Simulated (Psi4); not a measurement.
**B3LYP/def2-TZVP (sweep point 8) run of CH3NO (formaldoxime)**

Aim: the vertical ionisation energy of CH3NO (formaldoxime) at B3LYP/def2-TZVP (sweep point 8), from 2 runs. Input form: a Python script.

The results are computed with Psi4 1.11.

### 1 Starting point

CH3NO has 6 atoms, charge 0, and is taken as a singlet. As SMILES, `C=NO`. Geometry: relaxed at GFN2-xTB.

Bond lengths: C1–N2 1.256 Å, N2–O3 1.388 Å, C1–H4 1.076 Å, C1–H5 1.086 Å, O3–H6 0.968 Å. Angles: C1–N2–O3 116.0°, N2–C1–H4 116.5°, N2–C1–H5 124.3°, N2–O3–H6 104.7°, H4–C1–H5 119.2°.

### 2 The energy at B3LYP/def2-TZVP (sweep point 8)

File job.py:

```python
import psi4

psi4.set_memory('1600 MB')
psi4.set_num_threads(1)
psi4.set_output_file('output.dat', False)

geom = psi4.geometry("""
C     -1.22259611     0.54254037    -1.01688052
N     -0.09348475    -1.04581223     0.33801531
O      2.11666333    -0.21830116     1.48196102
H     -2.93882648    -0.08220309    -1.90943597
H     -0.57596963     2.46635715    -1.32707907
H      2.71419474    -1.66258104     2.43340033
units bohr
symmetry c1
""")

psi4.set_options({
    'basis': 'def2-TZVP',
    'puream': True,
    'scf_type': 'pk',
    'dft_radial_points': 250,
    'dft_spherical_points': 1202,
})

e_tot, wfn = psi4.energy("b3lyp", return_wfn=True)
print(f'b3lyp energy: {e_tot:.10f} Eh')
```

Started as:

```console
python job.py
```

output.dat, shortened:

```text
[...]
  Running in c1 symmetry.
[...]
  Nuclear repulsion =   70.874148074418073
[...]
  Multiplicity = 1
[...]
  Nalpha       = 12
  Nbeta        = 12
[...]
    Number of basis functions: 111
[...]
   @RKS iter   1:  -169.68851607081805   -3.32841e-01   6.03357e-03 DIIS/ADIIS
[...]
   @RKS iter   8:  -169.88796178083527   -9.46596e-08   7.05583e-07 DIIS
[...]
    Orbital Energies [Eh]
    ---------------------
    Doubly Occupied:
       1A    -19.177350     2A    -14.377520     3A    -10.206934
       4A     -1.095696     5A     -0.875058     6A     -0.622215
       7A     -0.540523     8A     -0.478037     9A     -0.431941
      10A     -0.424252    11A     -0.283570    12A     -0.281614
[...]
  @RKS Final Energy:  -169.88796178083527
   => Energetics <=
    Nuclear Repulsion Energy =             70.8741480744180734
    One-Electron Energy =                -371.1453360976930185
    Two-Electron Energy =                 148.1790069456108654
    DFT Exchange-Correlation Energy =     -17.7957807031711894
    Empirical Dispersion Energy =           0.0000000000000000
    VV10 Nonlocal Energy =                  0.0000000000000000
    Total Energy =                       -169.8879617808352691
[...]
 Multipole Moments:
 ------------------------------------------------------------------------------------
     Multipole            Electronic (a.u.)      Nuclear  (a.u.)        Total (a.u.)
 ------------------------------------------------------------------------------------
 L = 1.  Multiply by 2.5417464519 to convert [e a0] to [Debye]
 Dipole X            :          0.9100381           -0.9562612           -0.0462230
 Dipole Y            :         -0.6830451            0.7195309            0.0364858
 Dipole Z            :          0.8622457           -0.9054154           -0.0431697
 Magnitude           :                                                    0.0730165
[...]
```

On the terminal:

```text
b3lyp energy: -169.8879617808 Eh
```

Wall time 60 s (1 thread of Intel Xeon Platinum 8375C at 2.90GHz (Ice Lake), shared host); peak memory 0.79 GiB.

### 3 The doublet cation at the same level

File calc.py:

```python
import psi4

psi4.set_memory('1600 MB')
psi4.set_num_threads(1)
psi4.set_output_file('ch3no.out', False)

m = psi4.geometry("""
1 2
C     -1.22259611     0.54254037    -1.01688052
N     -0.09348475    -1.04581223     0.33801531
O      2.11666333    -0.21830116     1.48196102
H     -2.93882648    -0.08220309    -1.90943597
H     -0.57596963     2.46635715    -1.32707907
H      2.71419474    -1.66258104     2.43340033
units bohr
symmetry c1
""")

psi4.set_options({
    'reference': 'uks',
    'puream': True,
    'scf_type': 'pk',
    'dft_radial_points': 250,
    'dft_spherical_points': 1202,
    'maxiter': 150,
})

e_tot = psi4.energy('b3lyp/def2-TZVP', molecule=m)
print('E =', round(e_tot, 9))
for k, v in sorted(psi4.core.scalar_variables().items()):
    print(f'{k:45s} {v:18.10f}')
```

Started as:

```console
python calc.py
```

ch3no.out, shortened:

```text
[...]
  Running in c1 symmetry.
[...]
  Nuclear repulsion =   70.874148074418073
[...]
  Multiplicity = 2
[...]
  Nalpha       = 12
  Nbeta        = 11
[...]
    Number of basis functions: 111
[...]
   @UKS iter   1:  -169.38465376533779   -2.89784e-02   4.73858e-03 ADIIS/DIIS
[...]
   @UKS iter  10:  -169.49876579201165   -8.19923e-07   8.74774e-07 DIIS
[...]
   @S^2 Observed:                7.611307491E-01
[...]
    Orbital Energies [Eh]
    ---------------------
    Alpha Occupied:
       1A    -19.501315     2A    -14.759218     3A    -10.520649
       4A     -1.417229     5A     -1.202701     6A     -0.925356
       7A     -0.861634     8A     -0.803015     9A     -0.740457
      10A     -0.726090    11A     -0.648726    12A     -0.586115
    Alpha Virtual:
      13A     -0.314862    14A     -0.216224    15A     -0.166769
      16A     -0.128523    17A     -0.093082    18A     -0.056439
      19A     -0.008701    20A      0.004727    21A      0.055821
      22A      0.085414    23A      0.151208    24A      0.151615
      25A      0.191001    26A      0.200867    27A      0.211126
[...]
  @UKS Final Energy:  -169.49876579201165
   => Energetics <=
    Nuclear Repulsion Energy =             70.8741480744180734
    One-Electron Energy =                -363.6236199466342782
    Two-Electron Energy =                 140.7540605930339552
    DFT Exchange-Correlation Energy =     -17.5033545128294179
    Empirical Dispersion Energy =           0.0000000000000000
    VV10 Nonlocal Energy =                  0.0000000000000000
    Total Energy =                       -169.4987657920116533
[...]
 Multipole Moments:
 ------------------------------------------------------------------------------------
     Multipole            Electronic (a.u.)      Nuclear  (a.u.)        Total (a.u.)
 ------------------------------------------------------------------------------------
 L = 1.  Multiply by 2.5417464519 to convert [e a0] to [Debye]
 Dipole X            :          0.5265719           -0.9562612           -0.4296893
 Dipole Y            :         -0.7863248            0.7195309           -0.0667939
 Dipole Z            :          0.6483782           -0.9054154           -0.2570372
 Magnitude           :                                                    0.5051361
[...]
```

The script printed:

```text
E = -169.498765792
CURRENT ENERGY                                   -169.4987657920
CURRENT REFERENCE ENERGY                         -169.4987657920
DD SOLVATION ENERGY                                 0.0000000000
DFT FUNCTIONAL TOTAL ENERGY                      -169.4987657920
DFT TOTAL ENERGY                                 -169.4987657920
DFT VV10 ENERGY                                     0.0000000000
DFT XC ENERGY                                     -17.5033545128
GRID ELECTRONS ALPHA                               11.9999999984
GRID ELECTRONS BETA                                10.9999999987
GRID ELECTRONS TOTAL                               22.9999999971
NUCLEAR REPULSION ENERGY                           70.8741480744
ONE-ELECTRON ENERGY                              -363.6236199466
PCM POLARIZATION ENERGY                             0.0000000000
PE ENERGY                                           0.0000000000
SCF ITERATION ENERGY                             -169.4987657920
SCF ITERATIONS                                     10.0000000000
SCF TOTAL ENERGY                                 -169.4987657920
TWO-ELECTRON ENERGY                               140.7540605930
XC GRID RADIAL POINTS                             250.0000000000
XC GRID SPHERICAL POINTS                         1202.0000000000
XC GRID TOTAL POINTS                          1710706.0000000000
```

Run time: 1.9 min. Hardware: 1 thread of Intel Xeon Platinum 8375C at 2.90GHz (Ice Lake), shared host; peak memory 0.79 GiB.

### 4 Outcome

At B3LYP/def2-TZVP (sweep point 8):

```
                                          quantity          value
                       singlet CH3NO: total energy  -169.88796 Eh
                      singlet CH3NO: dipole moment         0.19 D
                        singlet CH3NO: HOMO energy       -7.66 eV
                        singlet CH3NO: LUMO energy       -0.47 eV
                      singlet CH3NO: HOMO–LUMO gap        7.19 eV
                      doublet cation: total energy  -169.49877 Eh
doublet cation: HOMO energy (highest over α and β)      -15.70 eV
 doublet cation: LUMO energy (lowest over α and β)      -13.46 eV
                              doublet cation: ⟨S²⟩          0.761
vertical ionisation energy (to the doublet cation)      10.591 eV
```

**Reading.** Removing an electron at fixed nuclei costs 10.59 eV (244 kcal/mol). −ε(HOMO) before ionisation, 7.66 eV, is 2.93 eV below this ionisation energy.
